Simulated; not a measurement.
Born–Oppenheimer molecular dynamics of BFH4 (6 atoms, charge 0, multiplicity 1). It starts at the highest image of a converged band, a first-order saddle point between two minima.

Method: RKS PBE0-D4/def2-SVPD.

```
ensemble                      : NVE (velocity Verlet)
time step                     : 0.5 fs
steps asked                   : 200
starting velocities drawn for : 100 K
seed                          : 4680
```

Frames 2.5 fs apart, positions in Å, forces in eV/Å.

Velocities at 50 fs (Å/ps):

```
B 1.97 -1.93 -14.32
F -0.30 0.25 9.86
H -14.74 -8.63 -16.00
H -6.18 6.29 -18.40
H 0.42 -4.19 -16.75
H 5.13 22.38 18.90
```

```xyz
6
Properties=species:S:1:pos:R:3:forces:R:3 time_fs=50 energy_less_start_eV=-0.275 T=633
B 0.017 -0.354 -0.516 -0.36 -0.10 0.38
F 0.005 0.074 1.892 0.00 -0.01 0.36
H 1.065 0.217 -0.481 0.12 0.24 -0.20
H -1.051 0.219 -0.504 0.27 0.02 -0.18
H 0.021 -1.554 -0.542 -0.01 -0.13 -0.07
H 0.128 -0.053 2.801 -0.02 -0.02 -0.28
6
Properties=species:S:1:pos:R:3:forces:R:3 time_fs=52.5 energy_less_start_eV=-0.262 T=607
B 0.020 -0.359 -0.551 -1.24 -0.39 0.22
F 0.004 0.075 1.918 0.04 -0.02 0.50
H 1.040 0.207 -0.526 0.77 0.55 -0.12
H -1.055 0.233 -0.555 0.51 -0.19 -0.11
H 0.022 -1.567 -0.586 -0.03 0.06 -0.02
H 0.139 0.003 2.833 -0.05 -0.01 -0.46
6
Properties=species:S:1:pos:R:3:forces:R:3 time_fs=55 energy_less_start_eV=-0.288 T=657
B 0.017 -0.366 -0.585 -0.25 -0.17 0.01
F 0.004 0.075 1.944 -0.11 0.01 -0.47
H 1.054 0.226 -0.579 0.16 0.12 -0.05
H -1.031 0.237 -0.613 0.12 -0.07 -0.02
H 0.021 -1.577 -0.631 -0.02 0.14 0.05
H 0.148 0.059 2.845 0.09 -0.04 0.47
6
Properties=species:S:1:pos:R:3:forces:R:3 time_fs=57.5 energy_less_start_eV=-0.270 T=623
B 0.012 -0.374 -0.618 1.06 0.23 -0.18
F 0.003 0.076 1.970 -0.02 0.00 0.03
H 1.078 0.252 -0.634 -0.58 -0.42 0.04
H -1.001 0.237 -0.672 -0.45 0.18 0.04
H 0.018 -1.579 -0.673 -0.01 0.03 0.12
H 0.162 0.112 2.877 0.01 -0.02 -0.05
6
Properties=species:S:1:pos:R:3:forces:R:3 time_fs=60 energy_less_start_eV=-0.261 T=605
B 0.013 -0.382 -0.653 0.92 0.52 -0.34
F 0.002 0.076 1.996 0.08 0.04 0.52
H 1.071 0.255 -0.686 -0.51 -0.46 0.12
H -0.994 0.246 -0.729 -0.39 0.08 0.10
H 0.015 -1.579 -0.708 -0.01 -0.11 0.16
H 0.176 0.164 2.905 -0.09 -0.07 -0.56
6
Properties=species:S:1:pos:R:3:forces:R:3 time_fs=62.5 energy_less_start_eV=-0.268 T=619
B 0.018 -0.386 -0.689 -0.42 0.36 -0.42
F 0.001 0.077 2.023 -0.09 -0.07 -0.38
H 1.037 0.234 -0.732 0.32 0.01 0.13
H -1.009 0.259 -0.779 0.12 -0.28 0.16
H 0.011 -1.585 -0.733 -0.02 -0.07 0.18
H 0.185 0.212 2.909 0.08 0.04 0.33
6
Properties=species:S:1:pos:R:3:forces:R:3 time_fs=65 energy_less_start_eV=-0.251 T=587
B 0.022 -0.388 -0.728 -1.21 -0.07 -0.35
F 0.000 0.078 2.049 -0.06 -0.06 -0.22
H 1.022 0.213 -0.770 0.90 0.38 0.09
H -1.017 0.257 -0.820 0.32 -0.37 0.16
H 0.007 -1.595 -0.748 -0.01 0.09 0.15
H 0.199 0.263 2.925 0.05 0.03 0.16
6
Properties=species:S:1:pos:R:3:forces:R:3 time_fs=67.5 energy_less_start_eV=-0.275 T=633
B 0.019 -0.391 -0.769 -0.20 -0.06 -0.17
F -0.001 0.078 2.075 0.12 0.13 0.52
H 1.053 0.210 -0.803 0.20 0.02 0.06
H -1.009 0.234 -0.852 -0.01 -0.08 0.08
H 0.002 -1.599 -0.754 0.01 0.13 0.09
H 0.215 0.314 2.949 -0.13 -0.15 -0.58
6
Properties=species:S:1:pos:R:3:forces:R:3 time_fs=70 energy_less_start_eV=-0.262 T=608
B 0.015 -0.394 -0.810 1.04 0.08 0.07
F -0.002 0.079 2.102 -0.05 -0.07 -0.18
H 1.096 0.209 -0.832 -0.65 -0.37 0.00
H -1.002 0.206 -0.879 -0.42 0.29 -0.03
H -0.003 -1.597 -0.754 0.04 0.02 0.01
H 0.225 0.358 2.946 0.04 0.05 0.13
6
Properties=species:S:1:pos:R:3:forces:R:3 time_fs=72.5 energy_less_start_eV=-0.259 T=601
B 0.017 -0.396 -0.852 0.81 0.13 0.29
F -0.003 0.079 2.128 -0.11 -0.15 -0.38
H 1.105 0.188 -0.862 -0.65 -0.27 -0.08
H -1.017 0.194 -0.909 -0.19 0.24 -0.10
H -0.005 -1.593 -0.754 0.04 -0.09 -0.06
H 0.237 0.405 2.948 0.10 0.13 0.32
6
Properties=species:S:1:pos:R:3:forces:R:3 time_fs=75 energy_less_start_eV=-0.255 T=594
B 0.022 -0.398 -0.891 -0.59 -0.14 0.44
F -0.004 0.079 2.154 0.15 0.21 0.44
H 1.079 0.153 -0.896 0.19 0.25 -0.15
H -1.041 0.195 -0.944 0.39 -0.05 -0.12
H -0.006 -1.594 -0.757 0.01 -0.05 -0.11
H 0.253 0.457 2.964 -0.15 -0.22 -0.50
6
Properties=species:S:1:pos:R:3:forces:R:3 time_fs=77.5 energy_less_start_eV=-0.234 T=554
B 0.025 -0.400 -0.929 -1.27 -0.48 0.51
F -0.005 0.080 2.180 0.02 0.02 0.02
H 1.063 0.133 -0.939 0.77 0.57 -0.18
H -1.044 0.195 -0.986 0.51 -0.11 -0.13
H -0.005 -1.597 -0.766 0.00 0.04 -0.14
H 0.263 0.498 2.957 -0.02 -0.03 -0.08
```

Of the whole run (100 fs, mean temperature of the second half 588 K): The conserved energy stayed within 0.076 meV per atom of its start (net change 0.029 meV per atom), so the integration is sound. The kinetic energy rose, since the run started high on the potential surface and went downhill. It ends in pieces (BH3 + FH), so much of that is their flight and rotation, not heat. A run of 0.1 ps of so small a system gives no equilibrium averages. The orbitals stay closed-shell, which can raise the energy where a bond breaks towards radicals; this wasn't checked here.

Time of the run: 4.4 min on 1 thread of Arm Neoverse V1, on a shared host, peak memory 0.12 GiB.
